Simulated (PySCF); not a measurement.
Gas-phase reaction: 4 C3H4 (cyclic) + C4H8 (1-butene) = 4 C4H6 (butadiene)

Energies from PySCF, thermal terms from the rigid-rotor harmonic-oscillator model, ideal gas at 1 bar. 'Table' is the NASA 1993 thermochemical table (part measured, part estimated). S°(298 K) at PBE0/def2-TZVP differs from the NASA 1993 table for C4H8 (1-butene) (-15 J/mol/K); whether the harmonic model or the table's entry is off was not settled. † marks an energy on the PBE0/def2-TZVP geometry and frequencies; other levels use their own. 6-31G* has spherical d functions here. All species are closed-shell singlets. B3LYP is the form with VWN-RPA correlation. The harmonic model lacks anharmonicity and excited electronic states, which grow with temperature; levels with a mode under 35 cm⁻¹ are left out. Internal rotation in C4H8 (1-butene), C4H6 (butadiene) is treated as a harmonic vibration of one conformer, which makes the entropy rough. The table's entry may be an old estimate for C3H4 (cyclic) (not checked at source).

log10 K (1 bar standard state):

```json
[
 {"T (K)": "500", "table": "61.2", "B3LYP/6-31G*": "64.1", "B3LYP/def2-TZVP†": "66.2", "BLYP/def2-TZVP†": "67.2"},
 {"T (K)": "600", "table": "49.7", "B3LYP/6-31G*": "52.1", "B3LYP/def2-TZVP†": "53.8", "BLYP/def2-TZVP†": "54.7"},
 {"T (K)": "800", "table": "35.5", "B3LYP/6-31G*": "37.1", "B3LYP/def2-TZVP†": "38.4", "BLYP/def2-TZVP†": "39.1"},
 {"T (K)": "1200", "table": "21.4", "B3LYP/6-31G*": "22.2", "B3LYP/def2-TZVP†": "23.1", "BLYP/def2-TZVP†": "23.6"},
 {"T (K)": "2500", "table": "7.4", "B3LYP/6-31G*": "6.9", "B3LYP/def2-TZVP†": "7.4", "BLYP/def2-TZVP†": "7.6"}
]
```
Ten kJ in ΔG° is worth 1.04 decades in K at 500 K and 0.21 at 2500 K.
